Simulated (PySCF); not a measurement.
# BH2F (SMILES [H]B([H])F) at B3LYP/STO-6G

Aim: the vertical ionisation energy of BH2F at B3LYP/STO-6G, from 2 runs. The job is set up through a Python script.

The calculation is run with PySCF 2.14.0.

9 further runs of the same task are left out: 9 set aside as unsound or not needed.

## 1. The system as given

BH2F has 4 atoms, charge 0, and is taken as a singlet. As SMILES, `[H]B([H])F`. The coordinates come from a GFN2-xTB relaxation.

Bond lengths: B1–F4 1.306 Å, B1–H2 1.171 Å, B1–H3 1.171 Å. Angles: H2–B1–F4 117.3°, H3–B1–F4 117.3°, H2–B1–H3 125.4°.

## 2. A single-point energy at B3LYP/STO-6G

The input, run.py:

```python
from pyscf import gto, dft

mol = gto.M(
    atom='B 0.029990 0.049200 0.000600; H 1.198420 -0.033970 0.015630; H -0.578270 1.050180 -0.019450; F -0.650140 -1.065400 0.003230',
    verbose=3,
    max_memory=1860,
    basis='sto-6g',
)

mf = dft.RKS(mol)
mf.xc = 'b3lyp'
mf.conv_tol = 1e-10
mf.grids.level = 5
mf.kernel()
if not mf.converged:
    mf = mf.newton().run(mf.mo_coeff, mf.mo_occ)

etot = mf.e_tot
print('E(%s) = %.9f' % ('B3LYP', etot))
```

Launch:

```
$ OMP_NUM_THREADS=1 python run.py
```

Log:

```text
converged SCF energy = -125.354784117245
E(B3LYP) = -125.354784117
```

Run time: 1.8 s. Hardware: 1 thread of Intel Xeon Platinum 8488C (Sapphire Rapids), shared host; peak memory 0.17 GiB.

## 3. The doublet cation, same level

The input, input.py:

```python
from pyscf import gto, dft

molecule = gto.M(
    atom='B 0.029990 0.049200 0.000600; H 1.198420 -0.033970 0.015630; H -0.578270 1.050180 -0.019450; F -0.650140 -1.065400 0.003230',
    max_memory=1860,
    spin=1,
    verbose=3,
    charge=1,
    basis='sto-6g',
)

mf = dft.UKS(molecule, xc='b3lyp')
mf.grids.level = 5
mf.conv_tol = 1e-10
mf.kernel()
if not mf.converged:
    mf = mf.newton().run(mf.mo_coeff, mf.mo_occ)

e_tot = mf.e_tot
print('Final energy', e_tot)
```

Launch:

```
$ OMP_NUM_THREADS=1 python input.py
```

Log:

```text
WARN: HOMO -0.319239815545896 >= LUMO -0.319239815545897

converged SCF energy = -124.959443698872  <S^2> = 0.75408625  2S+1 = 2.0040821
Final energy -124.95944369887242
```

Run time: 2.8 s. Hardware: 1 thread of Intel Xeon Platinum 8488C (Sapphire Rapids), shared host; peak memory 0.18 GiB.

## 4. Outcome

At B3LYP/STO-6G:

| quantity | value |
| --- | --- |
| singlet BH2F: total energy | -125.35478 Eh |
| singlet BH2F: dipole moment | 0.32 D |
| singlet BH2F: HOMO energy | -6.38 eV |
| singlet BH2F: LUMO energy | 2.00 eV |
| singlet BH2F: HOMO–LUMO gap | 8.38 eV |
| doublet cation: total energy | -124.95944 Eh |
| doublet cation: HOMO energy (highest over α and β) | -18.94 eV |
| doublet cation: LUMO energy (lowest over α and β) | -15.07 eV |
| doublet cation: ⟨S²⟩ | 0.754 |
| vertical ionisation energy (to the doublet cation) | 10.758 eV |

The vertical ionisation energy comes to 10.76 eV (248 kcal/mol). The negative HOMO energy of the first species, 6.38 eV, lies 4.38 eV below that difference. In a minimal basis such a difference can be off by several eV, whatever the method.
